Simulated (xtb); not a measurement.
# One shape, several levels: C4H5N (SMILES C#CCN=C)

Wanted: a comparison of 6 runs (GFN2-xTB) of C4H5N. 

Program for the calculation: xtb 6.7.1.

1 further run of the same task is left out (set aside as unsound or not needed).

## (1) The molecule

C4H5N has 10 atoms, charge 0, and is taken as a singlet. SMILES: `C#CCN=C`. Geometry: relaxed at GFN2-xTB. This is one conformer, not always the lowest.

Bond lengths: C1–C2 1.196 Å, C2–C3 1.453 Å, C3–N4 1.439 Å, N4–C5 1.248 Å, C1–H6 1.049 Å, C3–H7 1.096 Å, C3–H8 1.105 Å, C5–H9 1.080 Å, C5–H10 1.098 Å. Some angles: C1–C2–C3 177.6°, C2–C3–N4 109.6°, C3–N4–C5 120.1°, C2–C1–H6 178.4°, C2–C3–H7 108.5°, C2–C3–H8 109.1°, N4–C3–H7 107.2°, N4–C3–H8 112.9°, N4–C5–H9 118.4°, N4–C5–H10 124.7°.

## (2) A single-point energy at GFN2-xTB (ddCOSMO benzaldehyde) (run 1)

Contents of .CHRG:

```
0
```

Contents of .UHF:

```
0
```

Contents of coord:

```
$coord
     -4.611574250969     -0.807291000440      0.443915563936  c
     -2.372248793288     -1.108721214579      0.382197108706  c
      0.361032176110     -1.360772885082      0.318210982126  c
      1.390006948230      0.347822990499     -1.530508085596  n
      2.840900872195      2.082931723608     -0.859655311354  c
     -6.581727119459     -0.598155010228      0.497640477659  h
      0.831177138655     -3.283625908672     -0.293776823334  h
      1.123593359180     -1.040709971354      2.236226306837  h
      3.575097266135      3.340695637636     -2.289403199984  h
      3.443742403212      2.427825638613      1.095171878266  h
$end
```

Started as:

```bash
xtb coord --scc --cosmo benzaldehyde > run.log 2> xtb.err
```

Standard output:

```text
* xtb version 6.7.1
[...]
      * Solvation model:               COSMO
        Solvent                        benzaldehyde
[...]
        Solvent mass                       1.0612E+02 g/mol
[...]
          :  # basis functions                  25          :
[...]
          :  # electrons                        26          :
[...]
          :  Hamiltonian                  GFN2-xTB          :
[...]
          :  net charge                          0          :
          :  unpaired electrons                  0          :
[...]
   *** convergence criteria satisfied after 12 iterations ***
[...]
         ::                     SUMMARY                     ::
         :::::::::::::::::::::::::::::::::::::::::::::::::::::
         :: total energy             -13.941808949660 Eh    ::
         :: total w/o Gsasa/hb       -13.919752159148 Eh    ::
         :: gradient norm              0.006410759206 Eh/a0 ::
         :: HOMO-LUMO gap              3.619134065275 eV    ::
         ::.................................................::
         :: SCC energy               -14.227607695236 Eh    ::
         :: -> isotropic ES            0.008590181633 Eh    ::
         :: -> anisotropic ES          0.001878491946 Eh    ::
         :: -> anisotropic XC          0.021321721394 Eh    ::
         :: -> dispersion             -0.004842788386 Eh    ::
         :: -> Gsolv                  -0.023702251228 Eh    ::
         ::    -> Gelec               -0.001645460716 Eh    ::
         ::    -> Gsasa               -0.022056790512 Eh    ::
         ::    -> Ghb                  0.000000000000 Eh    ::
         ::    -> Gshift               0.000000000000 Eh    ::
[...]
        13        2.0000           -0.3793154             -10.3217 (HOMO)
        14                         -0.2463146              -6.7026 (LUMO)
[...]
molecular dipole:
                 x           y           z       tot (Debye)
 q only:        0.180      -0.045       0.251
   full:        0.340       0.073       0.575       1.708
molecular quadrupole (traceless):
[...]
          | TOTAL ENERGY              -13.941808949660 Eh   |
          | GRADIENT NORM               0.006410759206 Eh/α |
          | HOMO-LUMO GAP               3.619134065275 eV   |
           -------------------------------------------------
[...]
```

Standard error:

```text
normal termination of xtb
```

Run time: 0.16 s. Hardware: 1 thread of Intel Xeon Platinum 8259CL at 2.50GHz (Skylake/Cascade Lake), shared host.

## (3) The energy at GFN2-xTB (ddCOSMO ch2cl2) (run 2)

.CHRG is that of step 2.

.UHF is that of step 2.

coord is that of step 2.

Started as:

```bash
xtb coord --sp --cosmo ch2cl2 --gfn2 --parallel 1 | tee out.txt
```

Standard output:

```text
* xtb version 6.7.1
[...]
      * Solvation model:               COSMO
        Solvent                        ch2cl2
[...]
        Solvent mass                       8.4930E+01 g/mol
[...]
          :  # basis functions                  25          :
[...]
          :  # electrons                        26          :
[...]
          :  Hamiltonian                  GFN2-xTB          :
[...]
          :  net charge                          0          :
          :  unpaired electrons                  0          :
[...]
   *** convergence criteria satisfied after 11 iterations ***
[...]
         ::                     SUMMARY                     ::
         :::::::::::::::::::::::::::::::::::::::::::::::::::::
         :: total energy             -13.942090877598 Eh    ::
         :: total w/o Gsasa/hb       -13.919653682044 Eh    ::
         :: gradient norm              0.005437529969 Eh/a0 ::
         :: HOMO-LUMO gap              3.619236124841 eV    ::
         ::.................................................::
         :: SCC energy               -14.227889623173 Eh    ::
         :: -> isotropic ES            0.008467546796 Eh    ::
         :: -> anisotropic ES          0.001866907991 Eh    ::
         :: -> anisotropic XC          0.021324877315 Eh    ::
         :: -> dispersion             -0.004844814011 Eh    ::
         :: -> Gsolv                  -0.023956491758 Eh    ::
         ::    -> Gelec               -0.001519296205 Eh    ::
         ::    -> Gsasa               -0.022437195554 Eh    ::
         ::    -> Ghb                  0.000000000000 Eh    ::
         ::    -> Gshift               0.000000000000 Eh    ::
[...]
        13        2.0000           -0.3792345             -10.3195 (HOMO)
        14                         -0.2462300              -6.7003 (LUMO)
[...]
molecular dipole:
                 x           y           z       tot (Debye)
 q only:        0.177      -0.046       0.247
   full:        0.337       0.073       0.573       1.700
molecular quadrupole (traceless):
[...]
          | TOTAL ENERGY              -13.942090877598 Eh   |
          | GRADIENT NORM               0.005437529969 Eh/α |
          | HOMO-LUMO GAP               3.619236124841 eV   |
           -------------------------------------------------
[...]
```

Standard error:

```text
normal termination of xtb
```

It took 0.16 s on 1 thread of Intel Xeon Platinum 8259CL at 2.50GHz (Skylake/Cascade Lake), shared host.

Runs 3 to 5 aren't shown in full; the table further down has their settings and results.

## (4) The energy at GFN2-xTB (ddCOSMO octanol) (run 6)

Contents of xtb.inp:

```
$chrg 0
$spin 0
$end
```

coord is that of step 3.

Started as:

```bash
xtb coord -I xtb.inp --gfn2 --cosmo octanol --scc --parallel 1 | tee run.log
```

Standard output:

```text
* xtb version 6.7.1
[...]
      * Solvation model:               COSMO
        Solvent                        octanol
[...]
        Solvent mass                       1.3023E+02 g/mol
[...]
          :  # basis functions                  25          :
[...]
          :  # electrons                        26          :
[...]
          :  Hamiltonian                  GFN2-xTB          :
[...]
          :  net charge                          0          :
          :  unpaired electrons                  0          :
[...]
   *** convergence criteria satisfied after 11 iterations ***
[...]
         ::                     SUMMARY                     ::
         :::::::::::::::::::::::::::::::::::::::::::::::::::::
         :: total energy             -13.936541910962 Eh    ::
         :: total w/o Gsasa/hb       -13.919671833404 Eh    ::
         :: gradient norm              0.005690468048 Eh/a0 ::
         :: HOMO-LUMO gap              3.619218782282 eV    ::
         ::.................................................::
         :: SCC energy               -14.222340656537 Eh    ::
         :: -> isotropic ES            0.008490109882 Eh    ::
         :: -> anisotropic ES          0.001869050592 Eh    ::
         :: -> anisotropic XC          0.021324278175 Eh    ::
         :: -> dispersion             -0.004844441516 Eh    ::
         :: -> Gsolv                  -0.018412471486 Eh    ::
         ::    -> Gelec               -0.001542393928 Eh    ::
         ::    -> Gsasa               -0.016870077558 Eh    ::
         ::    -> Ghb                  0.000000000000 Eh    ::
         ::    -> Gshift               0.000000000000 Eh    ::
[...]
        13        2.0000           -0.3792495             -10.3199 (HOMO)
        14                         -0.2462456              -6.7007 (LUMO)
[...]
molecular dipole:
                 x           y           z       tot (Debye)
 q only:        0.178      -0.046       0.248
   full:        0.338       0.073       0.573       1.701
molecular quadrupole (traceless):
[...]
          | TOTAL ENERGY              -13.936541910962 Eh   |
          | GRADIENT NORM               0.005690468048 Eh/α |
          | HOMO-LUMO GAP               3.619218782282 eV   |
           -------------------------------------------------
[...]
```

Standard error:

```text
normal termination of xtb
```

Run time: 0.16 s. Hardware: 1 thread of Intel Xeon Platinum 8259CL at 2.50GHz (Skylake/Cascade Lake), shared host.

## (5) The series

| run | level | energy (Eh) | dipole moment (D) | HOMO energy (eV) | LUMO energy (eV) | wall time |
| --- | --- | --- | --- | --- | --- | --- |
| 1 | GFN2-xTB (ddCOSMO benzaldehyde) | -13.941809 | 1.71 | -10.32 | -6.70 | 0.16 s |
| 2 | GFN2-xTB (ddCOSMO ch2cl2) | -13.942091 | 1.70 | -10.32 | -6.70 | 0.16 s |
| 3 | GFN2-xTB (ddCOSMO chcl3) | -13.938436 | 1.69 | -10.32 | -6.70 | 0.15 s |
| 4 | GFN2-xTB (ddCOSMO hexadecane) | -13.939538 | 1.65 | -10.30 | -6.68 | 0.15 s |
| 5 | GFN2-xTB (ddCOSMO hexane) | -13.937836 | 1.65 | -10.30 | -6.68 | 0.15 s |
| 6 | GFN2-xTB (ddCOSMO octanol) | -13.936542 | 1.70 | -10.32 | -6.70 | 0.16 s |

## (6) Summary of results

| quantity | value |
| --- | --- |
| run 6: total energy | -13.93654 Eh |
| run 6: dipole moment | 1.70 D |
| run 6: HOMO energy | -10.32 eV |
| run 6: LUMO energy | -6.70 eV |
| run 6: HOMO–LUMO gap | 3.62 eV |
| run 6: dispersion energy | -12.72 kJ/mol |
| run 6: solvent term in the energy | -48.3 kJ/mol |
| run 6: mean polarisability (D4 model) | 52.8 bohr³ |

**Reading.** Over the runs the total energy spans 0.151 eV. All runs together took 0.94 s, the longest 0.16 s.
